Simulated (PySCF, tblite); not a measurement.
# C₃H₉N: protonation

What do calculations give for the protonation of C₃H₉N (`CC(C)N`)?

Computed with tblite 0.8.0 and PySCF 2.14.0 and routines of our own; the level stands in each step. Atoms count from 0.

## 1. The system as given

13 atoms, charge 0, multiplicity 1; geometry from: start built from the parent or by distance geometry.

## 2. Relaxing the molecule with GFN2-xTB

What the job is given:

```
{"job": {"kind": "relax", "xc": "GFN2-xTB", "basis": "xTB"}, "charge": 0, "multiplicity": 1}
C     -0.546600     1.122900     0.224200
C      0.003800    -0.101900    -0.437000
C      1.371900    -0.349200     0.244500
N     -0.909800    -1.163700    -0.137700
H     -0.123600     2.018000    -0.213500
H     -0.529500     1.102600     1.324800
H     -1.646700     1.143600    -0.039600
H      0.217200     0.026200    -1.496800
H      2.147600    -0.644700    -0.499800
H      1.254600    -1.178400     0.958800
H      1.664500     0.604000     0.727900
H     -1.089200    -1.825600    -0.930400
H     -1.823000    -0.752800     0.239200
```

Launch:

```
$ OMP_NUM_THREADS=1 python redox_run.py task.json out
```

One launch serves the whole session: the jobs run in the order shown.

What it wrote:

```text
step      E/eV     max force
  0    -378.22311    2.476
  1    -378.43399    0.864
  2    -378.48293    0.732
  3    -378.53211    0.643
  4    -378.56913    0.407
  5    -378.58376    0.297
  6    -378.59338    0.248
  7    -378.60339    0.246
  8    -378.61177    0.231
  9    -378.61875    0.237
 10    -378.62450    0.209
 11    -378.62924    0.187
 12    -378.63342    0.191
 13    -378.63742    0.185
 14    -378.64114    0.192
 15    -378.64393    0.143
 16    -378.64554    0.087
 17    -378.64662    0.072
 18    -378.64775    0.078
 19    -378.64928    0.129
 20    -378.65142    0.161
 21    -378.65435    0.156
 22    -378.65821    0.185
 23    -378.66299    0.242
 24    -378.66884    0.248
 25    -378.67666    0.266
 26    -378.68691    0.266
 27    -378.69995    0.360
 28    -378.71448    0.382
 29    -378.72801    0.281
 30    -378.73797    0.204
 31    -378.70942    0.855
 32    -378.74755    0.281
 33    -378.75186    0.213
 34    -378.76051    0.376
 35    -378.76716    0.101
 36    -378.76991    0.098
 37    -378.77308    0.192
 38    -378.77499    0.089
 39    -378.77628    0.090
 40    -378.77884    0.097
 41    -378.78020    0.122
 42    -378.78142    0.117
 43    -378.78291    0.130
 44    -378.78442    0.115
 45    -378.78613    0.103
 46    -378.78748    0.105
 47    -378.78874    0.088
 48    -378.79015    0.089
 49    -378.79166    0.103
 50    -378.79299    0.087
 51    -378.79415    0.108
 52    -378.79510    0.069
 53    -378.79580    0.062
 54    -378.79654    0.056
 55    -378.79746    0.055
 56    -378.79822    0.057
 57    -378.79890    0.059
 58    -378.79975    0.066
 59    -378.80072    0.064
 60    -378.80159    0.074
 61    -378.80217    0.055
 62    -378.80267    0.056
 63    -378.80312    0.051
 64    -378.80365    0.041
 65    -378.80402    0.036
 66    -378.80426    0.039
 67    -378.80439    0.031
 68    -378.80449    0.019
 69    -378.80454    0.016
 70    -378.80457    0.014
 71    -378.80460    0.013
 72    -378.80463    0.011
 73    -378.80465    0.014
 74    -378.80467    0.011
 75    -378.80468    0.006
```

The steps of the relaxation: (not every step is listed)

| step | energy from step 0 (eV) | largest force (eV/Å) |
| --- | --- | --- |
| 0 | 0.0000 | 2.4763 |
| 1 | -0.2109 | 0.8638 |
| 2 | -0.2598 | 0.7315 |
| 3 | -0.3090 | 0.6428 |
| 4 | -0.3460 | 0.4072 |
| 5 | -0.3606 | 0.2966 |
| 6 | -0.3703 | 0.2483 |
| 7 | -0.3803 | 0.2458 |
| 8 | -0.3887 | 0.2308 |
| 14 | -0.4180 | 0.1915 |
| 20 | -0.4283 | 0.1607 |
| 26 | -0.4638 | 0.2664 |
| 32 | -0.5244 | 0.2807 |
| 38 | -0.5519 | 0.0890 |
| 44 | -0.5613 | 0.1150 |
| 50 | -0.5699 | 0.0870 |
| 56 | -0.5751 | 0.0571 |
| 62 | -0.5796 | 0.0562 |
| 68 | -0.5814 | 0.0191 |
| 70 | -0.5815 | 0.0136 |
| 71 | -0.5815 | 0.0126 |
| 72 | -0.5815 | 0.0112 |
| 73 | -0.5815 | 0.0136 |
| 74 | -0.5816 | 0.0114 |
| 75 | -0.5816 | 0.0060 |

Distances of close pairs at the start and the end, largest changes first:

| bond | before (Å) | after (Å) | change (Å) |
| --- | --- | --- | --- |
| N3–H12 | 1.070 | 1.014 | -0.056 |
| C0–H6 | 1.131 | 1.088 | -0.043 |
| N3–H11 | 1.048 | 1.014 | -0.034 |
| C0–C1 | 1.497 | 1.527 | +0.030 |
| C2–H8 | 1.115 | 1.088 | -0.027 |
| C1–N3 | 1.432 | 1.457 | +0.025 |
| C1–C2 | 1.548 | 1.527 | -0.022 |
| C2–H10 | 1.108 | 1.087 | -0.021 |

The final coordinates are the input of the step that follows.

## 3. Harmonic vibrations with GFN2-xTB

What the job is given:

```
{"job": {"kind": "ir", "xc": "GFN2-xTB", "basis": "xTB"}, "charge": 0, "multiplicity": 1}
C     -0.634855     1.188568     0.350079
C     -0.057530    -0.027024    -0.370601
C      1.336509    -0.357191     0.156530
N     -0.927565    -1.168942    -0.120162
H      0.021181     2.047076     0.232638
H     -0.743177     0.965729     1.408175
H     -1.614080     1.442077    -0.051199
H      0.022442     0.210545    -1.450372
H      1.751598    -1.214036    -0.369932
H      1.276008    -0.598789     1.214069
H      2.005105     0.488771     0.021667
H     -0.579303    -1.993081    -0.597545
H     -1.865109    -0.982730    -0.458803
```

What it wrote:

```text
mode    cm-1     km/mol
  1     180.9      3.25
  2     225.0      0.61
  3     259.7     47.05
  4     362.4      0.73
  5     384.7      0.39
  6     463.5     11.34
  7     873.2      2.24
  8     910.8    107.92
  9     940.5      0.98
 10     973.7      0.40
 11    1010.6     13.12
 12    1037.7      0.00
 13    1169.0     67.74
 14    1197.7     18.66
 15    1224.9      3.08
 16    1335.5     39.48
 17    1351.0     18.07
 18    1400.9     10.59
 19    1410.8      7.52
 20    1485.4      0.65
 21    1492.9      0.39
 22    1494.3      0.97
 23    1503.9      4.27
 24    1564.5     25.45
 25    2760.0    141.83
 26    3025.4     51.37
 27    3029.0     26.06
 28    3039.7      8.62
 29    3044.7     68.37
 30    3047.8      8.27
 31    3052.0     46.98
 32    3392.4     13.96
 33    3422.9     14.52
ZPE 311.432  H(298)-E 328.925  G(298)-E 238.675 kJ/mol  S 302.70 J/(mol K)
```

Which atoms move in the most intense modes:

| cm⁻¹ | km/mol | atoms |
| --- | --- | --- |
| 260 | 47.0 | H12 45 %, H11 44 % |
| 911 | 107.9 | H11 27 %, H12 27 %, N3 16 % |
| 1169 | 67.7 | C1 32 %, H9 11 %, H5 11 % |
| 1336 | 39.5 | H7 65 %, C1 21 % |
| 2760 | 141.8 | H7 94 % |
| 3025 | 51.4 | H6 74 %, H8 13 % |
| 3045 | 68.4 | H10 61 %, H4 32 % |
| 3052 | 47.0 | H9 72 %, H5 21 % |

## 4. Geometry optimisation at PBE0-D3(BJ)/def2-SVP

Settings changed since step 3:

```diff
@@ -1,2 +1,2 @@
-{"job": {"kind": "ir", "xc": "GFN2-xTB", "basis": "xTB"}, "charge": 0, "multiplicity": 1}
+{"job": {"xc": "PBE0", "basis": "def2-SVP", "d3": "d3bj", "grid": 1, "kind": "geom"}, "charge": 0, "multiplicity": 1}
 C     -0.634855     1.188568     0.350079
```

What it wrote:

```text
step   0  E = -174.15502281  max force = 0.012249
step   1  E = -174.15607604  max force = 0.002856
step   2  E = -174.15609555  max force = 0.000167
step   3  E = -174.15609736  max force = 0.000197
optimisation converged
```

Run time: 12 s. Hardware: 1 thread of Arm Neoverse V2, shared host.

Along the way:

| step | energy from step 0 (eV) | largest force component (eV/Å) |
| --- | --- | --- |
| 0 | 0.0000 | 0.6299 |
| 1 | -0.0287 | 0.1469 |
| 2 | -0.0292 | 0.0086 |
| 3 | -0.0292 | 0.0101 |

Close pairs (by a distance rule), those that changed most:

| bond | before (Å) | after (Å) | change (Å) |
| --- | --- | --- | --- |
| C2–H9 | 1.086 | 1.101 | +0.015 |
| C0–H5 | 1.087 | 1.101 | +0.014 |
| C2–H8 | 1.088 | 1.102 | +0.014 |
| C0–H6 | 1.088 | 1.102 | +0.014 |
| C2–H10 | 1.087 | 1.100 | +0.014 |
| C0–H4 | 1.087 | 1.100 | +0.014 |
| C0–C1 | 1.527 | 1.521 | -0.005 |
| C1–C2 | 1.527 | 1.521 | -0.005 |

The final coordinates are the input of the step that follows.

| at the end point | value |
| --- | --- |
| point group (found at 0.08 Å tolerance) | Cs |
| rotational constants (GHz, main isotopes) | 8.414, 8.003, 4.689 |
| dipole moment (D) | 1.28 |

## 5. Harmonic vibrations (C3H9N): PBE0-D3(BJ)/def2-SVP

What the job is given:

```
{"job": {"xc": "PBE0", "basis": "def2-SVP", "d3": "d3bj", "grid": 2, "kind": "hessian"}, "charge": 0, "multiplicity": 1}
C     -0.654975     1.171915     0.367527
C     -0.053908    -0.023678    -0.355586
C      1.334546    -0.352840     0.171469
N     -0.918826    -1.177711    -0.162528
H     -0.023271     2.065691     0.253332
H     -0.763200     0.949318     1.440532
H     -1.653932     1.416171    -0.028675
H      0.054739     0.255915    -1.428083
H      1.766175    -1.217101    -0.358880
H      1.282365    -0.606492     1.241769
H      2.022699     0.495945     0.041533
H     -0.557044    -1.979863    -0.675230
H     -1.845527    -0.991500    -0.541813
```

What it wrote:

```text
coarse grid: 9904 points
cycle   1  E = -174.0910136472  dE =  1.384e-01  |g| = 4.123e-01  |ddm| = 3.289e+00
cycle   2  E = -174.0784164624  dE =  1.260e-02  |g| = 4.831e-01  |ddm| = 9.271e-01
cycle   3  E = -174.1347832737  dE = -5.637e-02  |g| = 3.208e-02  |ddm| = 5.099e-01
cycle   4  E = -174.1349399995  dE = -1.567e-04  |g| = 1.780e-02  |ddm| = 4.635e-02
cycle   5  E = -174.1350124874  dE = -7.249e-05  |g| = 2.557e-03  |ddm| = 1.871e-02
cycle   6  E = -174.1350139247  dE = -1.437e-06  |g| = 6.467e-04  |ddm| = 2.768e-03
final grid: 92968 points
cycle   7  E = -174.1561130107  dE = -2.026e-05  |g| = 7.740e-03  |ddm| = 2.129e-02
cycle   8  E = -174.1561067202  dE =  6.290e-06  |g| = 9.296e-03  |ddm| = 1.726e-02
cycle   9  E = -174.1561285568  dE = -2.184e-05  |g| = 3.789e-04  |ddm| = 9.446e-03
cycle  10  E = -174.1561285855  dE = -2.878e-08  |g| = 1.448e-04  |ddm| = 4.917e-04
cycle  11  E = -174.1561285902  dE = -4.672e-09  |g| = 2.918e-05  |ddm| = 1.617e-04
cycle  12  E = -174.1561285904  dE = -1.800e-10  |g| = 9.622e-06  |ddm| = 4.419e-05
cycle  13  E = -174.1561285904  dE = -2.098e-11  |g| = 1.596e-06  |ddm| = 8.681e-06
converged SCF energy = -174.1561285904

mode    cm-1
  1     228.9
  2     275.9
  3     297.2
  4     365.9
  5     410.1
  6     476.7
  7     840.5
  8     845.0
  9     923.7
 10     962.2
 11    1008.3
 12    1052.0
 13    1166.4
 14    1213.7
 15    1262.0
 16    1361.6
 17    1374.6
 18    1401.3
 19    1416.9
 20    1456.1
 21    1464.7
 22    1466.0
 23    1482.8
 24    1635.1
 25    2939.4
 26    3048.5
 27    3051.8
 28    3140.9
 29    3142.3
 30    3156.5
 31    3160.2
 32    3532.3
 33    3616.5
ZPE 318.062  H(298)-E 334.997  G(298)-E 246.103 kJ/mol  S 298.15 J/(mol K)
```

Run time: 2.7 min. Hardware: 1 thread of Arm Neoverse V2, shared host; peak memory 1.4 GiB.

Zero-point energy 318.06 kJ/mol (xTB gave 311.43).

## 6. Single point (C3H9N): wB97X-D3(BJ)/def2-TZVP

Geometry: PBE0-D3(BJ)/def2-SVP.

Settings changed since step 5:

```diff
@@ -1,2 +1,2 @@
-{"job": {"xc": "PBE0", "basis": "def2-SVP", "d3": "d3bj", "grid": 2, "kind": "hessian"}, "charge": 0, "multiplicity": 1}
+{"job": {"kind": "sp", "xc": "wB97X", "basis": "def2-TZVP", "d3": "d3bj", "grid": 2}, "charge": 0, "multiplicity": 1}
 C     -0.654975     1.171915     0.367527
```

What it wrote:

```text
coarse grid: 9904 points
cycle   1  E = -174.6376578056  dE =  3.120e-01  |g| = 3.248e-01  |ddm| = 2.280e+00
cycle   2  E = -174.6530085716  dE = -1.535e-02  |g| = 2.428e-01  |ddm| = 4.093e-01
cycle   3  E = -174.6641607359  dE = -1.115e-02  |g| = 3.573e-02  |ddm| = 1.534e-01
cycle   4  E = -174.6644469807  dE = -2.862e-04  |g| = 1.207e-02  |ddm| = 3.420e-02
cycle   5  E = -174.6644805181  dE = -3.354e-05  |g| = 3.193e-03  |ddm| = 1.149e-02
cycle   6  E = -174.6644832643  dE = -2.746e-06  |g| = 4.546e-04  |ddm| = 3.920e-03
final grid: 92968 points
cycle   7  E = -174.6496619632  dE = -4.373e-05  |g| = 2.805e-03  |ddm| = 3.093e-02
cycle   8  E = -174.6496631530  dE = -1.190e-06  |g| = 1.882e-03  |ddm| = 4.327e-03
cycle   9  E = -174.6496639306  dE = -7.777e-07  |g| = 2.639e-04  |ddm| = 1.274e-03
cycle  10  E = -174.6496639530  dE = -2.234e-08  |g| = 1.101e-04  |ddm| = 5.222e-04
cycle  11  E = -174.6496639559  dE = -2.962e-09  |g| = 2.745e-05  |ddm| = 1.058e-04
converged SCF energy = -174.6496639559
```

It took 7.4 s on 1 thread of Arm Neoverse V2, shared host; peak memory 0.64 GiB.

## 7. Geometry optimisation with GFN2-xTB

This step treats C3H10N+, `CC(C)[NH3+]`.

What the job is given:

```
{"job": {"kind": "relax", "xc": "GFN2-xTB", "basis": "xTB"}, "charge": 1, "multiplicity": 1}
C     -0.638700     1.165800     0.362200
C     -0.064600    -0.015000    -0.378600
C      1.352000    -0.360500     0.174700
N     -0.921300    -1.163100    -0.183100
H     -0.026500     2.061900     0.264700
H     -0.774200     0.947600     1.431800
H     -1.653500     1.422000    -0.039700
H      0.066200     0.264900    -1.423100
H      1.775200    -1.223900    -0.360100
H      1.273000    -0.609200     1.247100
H      2.015800     0.492000     0.034700
H     -0.565500    -1.986600    -0.675400
H     -1.856700    -0.989200    -0.525200
H     -1.069400    -1.439700     0.823100
```

What it wrote:

```text
step      E/eV     max force
  0    -381.11745    2.605
  1    -381.25419    0.657
  2    -381.27560    0.336
  3    -381.28426    0.248
  4    -381.29050    0.284
  5    -381.29576    0.169
  6    -381.29743    0.090
  7    -381.29795    0.050
  8    -381.29824    0.051
  9    -381.29847    0.036
 10    -381.29856    0.021
 11    -381.29859    0.013
 12    -381.29862    0.017
 13    -381.29866    0.018
 14    -381.29869    0.017
 15    -381.29872    0.016
 16    -381.29877    0.020
 17    -381.29883    0.027
 18    -381.29889    0.019
 19    -381.29893    0.017
 20    -381.29895    0.016
 21    -381.29897    0.014
 22    -381.29900    0.016
 23    -381.29903    0.013
 24    -381.29904    0.009
```

Along the way:

| step | energy from step 0 (eV) | largest force (eV/Å) |
| --- | --- | --- |
| 0 | 0.0000 | 2.6054 |
| 1 | -0.1367 | 0.6574 |
| 2 | -0.1581 | 0.3357 |
| 3 | -0.1668 | 0.2483 |
| 4 | -0.1730 | 0.2845 |
| 5 | -0.1783 | 0.1690 |
| 6 | -0.1800 | 0.0904 |
| 7 | -0.1805 | 0.0497 |
| 8 | -0.1808 | 0.0512 |
| 9 | -0.1810 | 0.0363 |
| 10 | -0.1811 | 0.0210 |
| 11 | -0.1811 | 0.0129 |
| 12 | -0.1812 | 0.0170 |
| 13 | -0.1812 | 0.0181 |
| 14 | -0.1812 | 0.0167 |
| 15 | -0.1813 | 0.0164 |
| 16 | -0.1813 | 0.0204 |
| 17 | -0.1814 | 0.0266 |
| 18 | -0.1814 | 0.0193 |
| 19 | -0.1815 | 0.0166 |
| 20 | -0.1815 | 0.0162 |
| 21 | -0.1815 | 0.0145 |
| 22 | -0.1815 | 0.0157 |
| 23 | -0.1816 | 0.0134 |
| 24 | -0.1816 | 0.0094 |

Close pairs (by a distance rule), those that changed most:

| bond | before (Å) | after (Å) | change (Å) |
| --- | --- | --- | --- |
| C1–N3 | 1.446 | 1.515 | +0.069 |
| C1–C2 | 1.560 | 1.516 | -0.043 |
| C0–H6 | 1.121 | 1.087 | -0.034 |
| N3–H13 | 1.054 | 1.029 | -0.025 |
| N3–H12 | 1.011 | 1.028 | +0.017 |
| C2–H9 | 1.104 | 1.087 | -0.016 |
| C2–H8 | 1.100 | 1.087 | -0.013 |
| C0–H5 | 1.100 | 1.087 | -0.013 |

The next job starts from the end point, and lists it.

## 8. Harmonic vibrations with GFN2-xTB

What the job is given:

```
{"job": {"kind": "ir", "xc": "GFN2-xTB", "basis": "xTB"}, "charge": 1, "multiplicity": 1}
C     -0.658355     1.178736     0.376320
C     -0.032651     0.009532    -0.358662
C      1.333804    -0.361998     0.183037
N     -0.942187    -1.191106    -0.200130
H     -0.030946     2.057489     0.261698
H     -0.745120     0.973550     1.440682
H     -1.639800     1.423676    -0.021829
H      0.028284     0.223581    -1.429081
H      1.755950    -1.213715    -0.344363
H      1.287830    -0.585853     1.246179
H      2.016266     0.472140     0.052918
H     -0.557778    -2.008171    -0.691120
H     -1.882611    -0.990876    -0.563076
H     -1.020987    -1.419906     0.800433
```

What it wrote:

```text
mode    cm-1     km/mol
  1     173.4      0.11
  2     212.6      0.01
  3     238.9      1.82
  4     355.5      2.65
  5     360.2     15.10
  6     445.1     11.44
  7     821.1     11.85
  8     889.1     19.31
  9     901.1     33.23
 10     951.4     15.64
 11     955.7      5.86
 12     978.7      7.33
 13    1116.2     55.62
 14    1176.7     22.50
 15    1195.0     17.02
 16    1277.8     20.25
 17    1311.9      7.94
 18    1362.8    244.82
 19    1415.5     60.79
 20    1426.0     74.49
 21    1430.9      2.44
 22    1433.1     40.09
 23    1463.4      8.38
 24    1475.0     13.64
 25    1477.6     10.79
 26    1489.2     38.07
 27    2980.9      4.72
 28    3051.6      0.83
 29    3053.2      5.60
 30    3054.8     17.71
 31    3057.9     18.42
 32    3081.6      0.32
 33    3086.4      0.14
 34    3228.2     60.79
 35    3250.0     70.99
 36    3253.9     33.68
ZPE 343.523  H(298)-E 361.499  G(298)-E 270.123 kJ/mol  S 306.48 J/(mol K)
```

Which atoms move in the most intense modes:

| cm⁻¹ | km/mol | atoms |
| --- | --- | --- |
| 1116 | 55.6 | C1 24 %, H10 13 %, H4 13 % |
| 1363 | 244.8 | H11 27 %, H12 27 %, H13 27 %, N3 14 % |
| 1416 | 60.8 | H4 15 %, H10 14 %, H5 12 %, H6 12 % |
| 1426 | 74.5 | H12 29 %, H11 28 %, H13 12 % |
| 1433 | 40.1 | H13 44 %, H11 18 %, H12 17 % |
| 1489 | 38.1 | H10 26 %, H4 24 %, H8 13 %, H6 12 % |
| 3228 | 60.8 | H13 90 % |
| 3250 | 71.0 | H11 64 %, H12 28 % |

## 9. Optimising the geometry at PBE0-D3(BJ)/def2-SVP

This step treats C3H10N+, `CC(C)[NH3+]`.

Settings changed since step 8:

```diff
@@ -1,2 +1,2 @@
-{"job": {"kind": "ir", "xc": "GFN2-xTB", "basis": "xTB"}, "charge": 1, "multiplicity": 1}
+{"job": {"xc": "PBE0", "basis": "def2-SVP", "d3": "d3bj", "grid": 1, "kind": "geom"}, "charge": 1, "multiplicity": 1}
 C     -0.658355     1.178736     0.376320
```

What it wrote:

```text
step   0  E = -174.52574315  max force = 0.012553
step   1  E = -174.52705634  max force = 0.003423
step   2  E = -174.52708699  max force = 0.000195
step   3  E = -174.52707247  max force = 0.000633
step   4  E = -174.52708489  max force = 0.000347
step   5  E = -174.52708790  max force = 0.000085
optimisation converged
```

Run time: 20 s. Hardware: 1 thread of Arm Neoverse V2, shared host.

Step by step:

| step | energy from step 0 (eV) | largest force component (eV/Å) |
| --- | --- | --- |
| 0 | 0.0000 | 0.6455 |
| 1 | -0.0357 | 0.1760 |
| 2 | -0.0366 | 0.0100 |
| 3 | -0.0362 | 0.0326 |
| 4 | -0.0365 | 0.0178 |
| 5 | -0.0366 | 0.0044 |

Distances of close pairs at the start and the end, largest changes first:

| bond | before (Å) | after (Å) | change (Å) |
| --- | --- | --- | --- |
| C2–H9 | 1.087 | 1.102 | +0.014 |
| C0–H5 | 1.087 | 1.102 | +0.014 |
| C0–H6 | 1.087 | 1.101 | +0.014 |
| C2–H8 | 1.087 | 1.101 | +0.014 |
| C2–H10 | 1.086 | 1.099 | +0.013 |
| C0–H4 | 1.086 | 1.099 | +0.013 |
| C1–H7 | 1.093 | 1.102 | +0.008 |
| C1–N3 | 1.515 | 1.519 | +0.005 |

The next job starts from the end point, and lists it.

| at the end point | value |
| --- | --- |
| point group (found at 0.08 Å tolerance) | Cs |
| rotational constants (GHz, main isotopes) | 7.765, 7.698, 4.472 |

## 10. Harmonic vibrations (C₃H₁₀N+): PBE0-D3(BJ)/def2-SVP

What the job is given:

```
{"job": {"xc": "PBE0", "basis": "def2-SVP", "d3": "d3bj", "grid": 2, "kind": "hessian"}, "charge": 1, "multiplicity": 1}
C     -0.677220     1.178099     0.388855
C     -0.022917     0.018607    -0.331645
C      1.346057    -0.357121     0.194310
N     -0.932343    -1.193312    -0.222667
H     -0.052112     2.073310     0.266933
H     -0.767893     0.986656     1.470055
H     -1.670888     1.418124    -0.019345
H      0.028092     0.222983    -1.412894
H      1.783267    -1.209856    -0.347276
H      1.318783    -0.589252     1.271000
H      2.026889     0.494702     0.060635
H     -0.551569    -2.003852    -0.727506
H     -1.870177    -1.002242    -0.597986
H     -1.049332    -1.474393     0.760570
```

What it wrote:

```text
coarse grid: 10520 points
cycle   1  E = -174.4742283731  dE =  4.114e-01  |g| = 3.337e-01  |ddm| = 3.306e+00
cycle   2  E = -174.4784017176  dE = -4.173e-03  |g| = 3.415e-01  |ddm| = 8.701e-01
cycle   3  E = -174.5072556445  dE = -2.885e-02  |g| = 3.926e-02  |ddm| = 3.325e-01
cycle   4  E = -174.5075055771  dE = -2.499e-04  |g| = 1.695e-02  |ddm| = 3.863e-02
cycle   5  E = -174.5075645837  dE = -5.901e-05  |g| = 3.326e-03  |ddm| = 1.339e-02
cycle   6  E = -174.5075671611  dE = -2.577e-06  |g| = 4.307e-04  |ddm| = 4.160e-03
final grid: 98336 points
cycle   7  E = -174.5271079954  dE = -2.857e-05  |g| = 7.659e-03  |ddm| = 2.391e-02
cycle   8  E = -174.5271044015  dE =  3.594e-06  |g| = 8.692e-03  |ddm| = 1.382e-02
cycle   9  E = -174.5271228139  dE = -1.841e-05  |g| = 3.898e-04  |ddm| = 7.251e-03
cycle  10  E = -174.5271228428  dE = -2.897e-08  |g| = 1.646e-04  |ddm| = 5.050e-04
cycle  11  E = -174.5271228488  dE = -5.935e-09  |g| = 2.562e-05  |ddm| = 1.399e-04
cycle  12  E = -174.5271228489  dE = -1.347e-10  |g| = 9.363e-06  |ddm| = 3.154e-05
cycle  13  E = -174.5271228489  dE = -1.944e-11  |g| = 1.355e-06  |ddm| = 8.411e-06
converged SCF energy = -174.5271228489

mode    cm-1
  1     223.0
  2     253.5
  3     269.1
  4     367.3
  5     375.4
  6     445.0
  7     788.3
  8     919.7
  9     932.5
 10     942.5
 11     957.3
 12     990.8
 13    1154.9
 14    1220.4
 15    1222.5
 16    1367.0
 17    1389.4
 18    1412.6
 19    1415.4
 20    1446.8
 21    1464.3
 22    1473.5
 23    1479.3
 24    1484.5
 25    1621.3
 26    1624.9
 27    3063.0
 28    3064.5
 29    3112.6
 30    3160.3
 31    3162.9
 32    3182.3
 33    3185.2
 34    3418.6
 35    3513.3
 36    3524.9
ZPE 356.660  H(298)-E 374.017  G(298)-E 284.044 kJ/mol  S 301.77 J/(mol K)
```

Wall time 3.3 min (1 thread of Arm Neoverse V2, shared host); peak memory 1.6 GiB.

Zero-point energy 356.66 kJ/mol (xTB gave 343.52).

(Part 1 of 2 ends here.)
